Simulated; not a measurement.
Input (CCSD(T)/cc-pVTZ):

Input:
```yaml
crystal:
  periodic: [false, false, false]
  atoms:
    - {symbol: B, position_ang: [-0.12810609, -0.40560462, -0.23822049]}
    - {symbol: Cl, position_ang: [1.71467412, -0.21731930, -0.45425558]}
    - {symbol: Cl, position_ang: [-0.60316472, -0.66066942, 1.54705895]}
    - {symbol: Cl, position_ang: [-1.07383114, 0.99728420, -1.02273852]}
basis:
  gaussian:
    orbitals: cc-pVTZ
total_charge: -1
magnetization: {spin_polarized: true, initial_magnetization: 1}
correlation: {method: ccsd_t, electrons: outside_noble_gas}
```

End of the output:

```
WARN dft: RAYON_NUM_THREADS=1 ignored (pool sized by the plan → 1); use --threads N
Functional definition: HF
integrals: 0.40 GiB planned
796 factors; integrals over basis functions are off by at most 4.2e-4 eV
mean field: 0.53 GiB planned
mean field evaluation 1: about -38185.7505 eV, gradient 1.4e1 eV
mean field evaluation 2: about -38185.7607 eV, gradient 1.4e1 eV
mean field evaluation 4: about -38187.6773 eV, gradient 2.6e0 eV
mean field evaluation 8: about -38187.8317 eV, gradient 2.2e-1 eV
mean field evaluation 16: about -38187.7963 eV, gradient 9.0e-1 eV
mean field -38187.83307816 eV, -1403.3769809794 hartree, gradient 8.5e-6 eV, S^2 0.755288; 0 other end points of the search recorded, 0 dependent functions left out
16 core orbitals not correlated
reference -38187.83307816 eV, -1403.3769809794 hartree; 13, 12 occupied and 103, 104 virtual orbitals, 796 factors
second order -18.03985598 eV of doubles, -0.00000000 eV of singles
coupled cluster: 0.94 GiB planned
cycle   1  -18.83986350 eV  change   -8.0e-1 eV  update   8.1e-2
cycle   2  -19.21057037 eV  change   -3.7e-1 eV  update   2.3e-2
cycle   3  -19.28411233 eV  change   -7.4e-2 eV  update   1.2e-2
cycle   4  -19.27850692 eV  change    5.6e-3 eV  update   3.8e-3
cycle   5  -19.27766311 eV  change    8.4e-4 eV  update   1.5e-3
cycle   6  -19.27783733 eV  change   -1.7e-4 eV  update   4.5e-4
cycle   7  -19.27795845 eV  change   -1.2e-4 eV  update   1.4e-4
cycle   8  -19.27800751 eV  change   -4.9e-5 eV  update   4.6e-5
cycle   9  -19.27799797 eV  change    9.5e-6 eV  update   1.5e-5
perturbative correction -0.84703539 eV, -0.0311279764 hartree
Total energy: -38207.95811152 eV, -1404.1165623140 hartree
```
